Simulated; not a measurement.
Molecule: CN (charge 0, doublet). SMILES: [C-]#[N+]
Coordinates optimised at B3LYP-D3(BJ)/def2-TZVP:
```
C
N 1 1.1622
```
Charge 0, spin multiplicity 2.

Atomisation energy built up term by term with the program (kcal/mol; UHF references for open shells; valence terms freeze the core; atomic spin-orbit terms are left out). Basis-set limits of correlation are two-point, X^-3; Hartree-Fock from the larger set (for Q and 5 zeta extrapolated as (X+1)exp(-9√X)).

The UHF reference is spin-contaminated (<S^2> 0.37 over the pure value in the largest basis). The T1 diagnostic of CCSD in the largest basis is 0.086, which is high, so the coupled-cluster rows are less sure than usual.

```csv
term,basis,kcal/mol
Hartree-Fock,"CBS(cc-pVQZ,cc-pV5Z)",90.87
CCSD correlation,"CBS(cc-pVQZ,cc-pV5Z)",77.67
(T),"CBS(cc-pVQZ,cc-pV5Z)",9.54
CCSDT - CCSD(T),cc-pVDZ,1.24
(Q),cc-pVDZ,1.19
core correlation,cc-pwCVTZ,1.16
scalar relativity (X2C),cc-pVTZ-DK against cc-pVTZ,-0.15
sum: De,,181.5
```

(T) makes 5.4 % of the CCSD(T) atomisation energy.
